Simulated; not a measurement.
System: C$_{5}$H$_{11}$O, net charge 0, doublet state. SMILES: C(C)C[C@@H](O)[CH2]
Geometry: optimised at B3LYP-D3(BJ)/def2-TZVP.

Wanted: enthalpy of formation at 298 K, in kcal/mol. Terms: UHF or UKS for open shells; no spin-orbit coupling; non-relativistic; valence correlation only; dispersion terms only where a functional's name holds one. Basis-set limits of correlation are two-point, X^-3; Hartree-Fock from the larger set. The bracket is a focal-point correction in the basis named. First-principles rows: single points at B3LYP-D3(BJ) geometries, with unscaled harmonic terms from B3LYP/6-31G* at its own minima, enthalpies of formation by atomisation with measured atoms.

```tsv
species	coefficient	E at HF/STO-3G, Eh	E at PBE0/def2-TZVPD, Eh	H(298 K) - E, kcal/mol
[CH2][C@H](O)CCC	+1	-267.22824	-272.09353	100.53
C atom	-5	-37.19839	-37.80543	-
H atom	-11	-0.46658	-0.50104	-
O atom	-1	-73.80415	-75.01925	-
```

The atoms take no thermal term, since their enthalpies of formation at 0 K are used: the result is the sum of coefficient times E, plus the molecule's thermal term, plus number times (enthalpy of formation minus H(298) - H(0)) over the atoms. Measured values of the atoms (G2/97 table in ASE), kcal/mol:

```csv
atom,number,enthalpy of formation of the gas at 0 K,H(298) - H(0) of the element's standard state
C,5,169.98,0.25
H,11,51.63,1.01
O,1,58.99,1.04
```

Coupled cluster is a level with limits of its own, used here on species with T1 under 0.025 (0.045 for open shells) and stable references: RI-MP2/CBS(cc-pVTZ,cc-pVQZ)+[CCSD(T)-MP2]/cc-pVTZ. Value to compare with, RI-MP2/CBS(cc-pVTZ,cc-pVQZ)+[CCSD(T)-MP2]/cc-pVTZ: -23.7 kcal/mol. 1 Eh = 627.5095 kcal/mol.

Compute it at each level from the table, and compare with RI-MP2/CBS(cc-pVTZ,cc-pVQZ)+[CCSD(T)-MP2]/cc-pVTZ.


- HF/STO-3G: the sum of coefficient times E is -2.29976 Eh, or -1443.12 kcal/mol; the thermal terms add 100.53; the atoms' measured terms add 1463.42. Result: 120.8 kcal/mol. Its difference against RI-MP2/CBS(cc-pVTZ,cc-pVQZ)+[CCSD(T)-MP2]/cc-pVTZ is 144.5 kcal/mol.
- PBE0/def2-TZVPD: the sum of coefficient times E is -2.53569 Eh, or -1591.17 kcal/mol; the thermal terms add 100.53; the atoms' measured terms add 1463.42. Result: -27.2 kcal/mol. Its difference against RI-MP2/CBS(cc-pVTZ,cc-pVQZ)+[CCSD(T)-MP2]/cc-pVTZ is -3.5 kcal/mol.
